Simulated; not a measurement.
Molecule: C$_{2}$H$_{6}$FSi, net charge 0, doublet state. SMILES: C[Si](C)F
Structure (B3LYP-D3(BJ)/def2-TZVP minimum search):
```xyz
10

C      1.5969     0.7121    -0.0749
Si    -0.0095    -0.2086    -0.3757
C     -1.5073     0.8845    -0.0919
F     -0.0823    -1.4125     0.7083
H      2.4615     0.0615    -0.2096
H      1.6149     1.1006     0.9484
H      1.6898     1.5533    -0.7647
H     -1.4934     1.2732     0.9314
H     -1.4990     1.7304    -0.7822
H     -2.4371     0.3335    -0.2363
```
Charge 0, spin multiplicity 2.

Wanted: enthalpy of formation at 298 K, in kcal/mol. Set-up: six Cartesian d functions in 6-31G* and its kin unless marked 5d; non-relativistic; no spin-orbit coupling; dispersion terms only where a functional's name holds one; UHF or UKS for open shells; frozen cores in correlated levels. CBS(X,Y): correlation extrapolated as X^-3; Hartree-Fock from the larger set. First-principles rows: single points at B3LYP-D3(BJ) geometries, with unscaled harmonic terms from B3LYP/6-31G* at its own minima, enthalpies of formation by atomisation with measured atoms.

```json
[
 {"species": "C[Si](C)F", "coefficient": "+1", "E at PBE/6-31G*, Eh": "-468.80033", "E at PBE/def2-TZVPD, Eh": "-468.91979", "H(298 K) - E, kcal/mol": "52.52"},
 {"species": "C atom", "coefficient": "-2", "E at PBE/6-31G*, Eh": "-37.78288", "E at PBE/def2-TZVPD, Eh": "-37.79605", "H(298 K) - E, kcal/mol": "-"},
 {"species": "F atom", "coefficient": "-1", "E at PBE/6-31G*, Eh": "-99.61359", "E at PBE/def2-TZVPD, Eh": "-99.67049", "H(298 K) - E, kcal/mol": "-"},
 {"species": "H atom", "coefficient": "-6", "E at PBE/6-31G*, Eh": "-0.49743", "E at PBE/def2-TZVPD, Eh": "-0.49962", "H(298 K) - E, kcal/mol": "-"},
 {"species": "Si atom", "coefficient": "-1", "E at PBE/6-31G*, Eh": "-289.20204", "E at PBE/def2-TZVPD, Eh": "-289.22297", "H(298 K) - E, kcal/mol": "-"}
]
```

The atoms take no thermal term, since their enthalpies of formation at 0 K are used: the result is the sum of coefficient times E, plus the molecule's thermal term, plus number times (enthalpy of formation minus H(298) - H(0)) over the atoms. Measured values of the atoms (G2/97 table in ASE), kcal/mol:

| atom | number | enthalpy of formation of the gas at 0 K | H(298) - H(0) of the element's standard state |
|---|---|---|---|
| C | 2 | 169.98 | 0.25 |
| F | 1 | 18.47 | 1.05 |
| H | 6 | 51.63 | 1.01 |
| Si | 1 | 106.60 | 0.76 |

Coupled cluster is a level with limits of its own, used here on species with T1 under 0.025 (0.045 for open shells) and stable references: CCSD(T)/CBS(cc-pV(T+d)Z,cc-pV(Q+d)Z). Value to compare with, CCSD(T)/CBS(cc-pV(T+d)Z,cc-pV(Q+d)Z): -76.3 kcal/mol. 1 Eh = 627.5095 kcal/mol.

Task: Work the quantity out at each level, and compare with CCSD(T)/CBS(cc-pV(T+d)Z,cc-pV(Q+d)Z).

Result: 
- PBE/6-31G*: the sum of coefficient times E is -1.43436 Eh, or -900.07 kcal/mol; the thermal terms add 52.52; the atoms' measured terms add 766.44. Result: -81.1 kcal/mol. Its difference against CCSD(T)/CBS(cc-pV(T+d)Z,cc-pV(Q+d)Z) is -4.8 kcal/mol.
- PBE/def2-TZVPD: the sum of coefficient times E is -1.43651 Eh, or -901.42 kcal/mol; the thermal terms add 52.52; the atoms' measured terms add 766.44. Result: -82.5 kcal/mol. Its difference against CCSD(T)/CBS(cc-pV(T+d)Z,cc-pV(Q+d)Z) is -6.2 kcal/mol.
